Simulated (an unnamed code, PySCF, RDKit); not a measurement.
Complex: C2H2 (SMILES C#C) (first 4 atoms) with C2H2 (SMILES C#C); geometry from B3LYP-D3(BJ)/def2-TZVP, rigid monomers moved along the line of their centres of mass till C2···H7 is 3.13 Å.
(charge 0, multiplicity 1):
```json
[
 {"atom": "C", "x (Å)": "0.7375", "y (Å)": "-0.1307", "z (Å)": "-0.6673"},
 {"atom": "C", "x (Å)": "-0.4347", "y (Å)": "0.0978", "z (Å)": "-0.7500"},
 {"atom": "H", "x (Å)": "1.7786", "y (Å)": "-0.3337", "z (Å)": "-0.5954"},
 {"atom": "H", "x (Å)": "-1.4755", "y (Å)": "0.3007", "z (Å)": "-0.8253"},
 {"atom": "C", "x (Å)": "-0.1381", "y (Å)": "0.0141", "z (Å)": "3.4219"},
 {"atom": "C", "x (Å)": "-0.2231", "y (Å)": "0.0226", "z (Å)": "4.6163"},
 {"atom": "H", "x (Å)": "-0.0628", "y (Å)": "0.0064", "z (Å)": "2.3593"},
 {"atom": "H", "x (Å)": "-0.2984", "y (Å)": "0.0299", "z (Å)": "5.6762"}
]
```

Interaction energies are E(AB) − E(A) − E(B) at the monomers' geometry in the complex; basis-set methods are counterpoise corrected. Rows marked so take none. RDKit's UFF carries no charges.

Cores are frozen in the correlated methods. Rows in 6-31G* carry no dispersion term and start afresh at each structure (6-31G* with six Cartesian d functions).

The values were computed with the unnamed code; PySCF for 6-31G* rows, the dispersion terms; RDKit for the force fields. Each number belongs to the level named beside it.

| level | interaction energy (meV) |
|---|---|
| UFF | -19.4 |
| BP86/6-31G* (no counterpoise) | -47.8 |
| r2SCAN-D3(BJ)/def2-TZVPPD | -53.9 |
| B3LYP/def2-TZVPPD | -30.0 |
| B3LYP-D4/def2-TZVPPD | -54.5 |
| PBE0-D3(BJ)/def2-TZVPPD | ? |
| PBE0-D4/def2-TZVPPD | ? |
| wB97M-V/def2-TZVPPD | -53.4 |
| CCSD(T)/aug-cc-pVDZ | -48.3 |

Q: Fill in the missing entries.

A: 
- PBE0-D3(BJ)/def2-TZVPPD, interaction energy (meV): -63.7
- PBE0-D4/def2-TZVPPD, interaction energy (meV): -61.8
